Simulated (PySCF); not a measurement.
**Structure elucidation problem**

The spectra below were simulated for a compound C$_{2}$F$_{2}$O$_{2}$.

13C{1H} NMR (computed): δ 150.5 (m, 2C).

[PySCF 2.14: NMR shieldings at PBE0/pcSseg-1/GIAO; couplings computed with B3LYP/pcJ-1; structure optimised with PBE0-D3(BJ)/def2-SVP; no solvent; non-relativistic Hamiltonian; rapidly exchanging positions averaged; one conformer]

References, each an isolated molecule treated in the same way: TMS for 13C (184.41 ppm).

Q: Propose a structure and justify it.

A: 
- Rings plus π bonds: 2 (no ring in the answer).
- 1 carbon signal for 2 carbons: some carbons are equivalent by symmetry or fast rotation.
- Carbon types of the structure: 2 × C.
- δC 150.5: carbonyl carbon.

Structure: Oxalyl fluoride.

The shifts were computed for this structure.

Common functionals overestimate the size of one-bond C–F couplings by tens of Hz; these are unscaled. Shifts are as computed. Against solution values, carbons near 30 ppm lie about +2 ppm off and those near 130 ppm about +5 ppm. Of 1211 compounds with measured shifts, 218 miss one by over three times the rms of a fit or turn the order of signals round; such compounds aren't used in these exercises.

Wall times with 6 atoms in the input: PBE0/pcSseg-1 NMR shielding, 6.5 s; B3LYP/pcJ-1 indirect spin-spin coupling, 14 s. They ran on one thread of Arm Neoverse V1. Each time covers all that its run computed. The hosts were shared, so the times are rough.
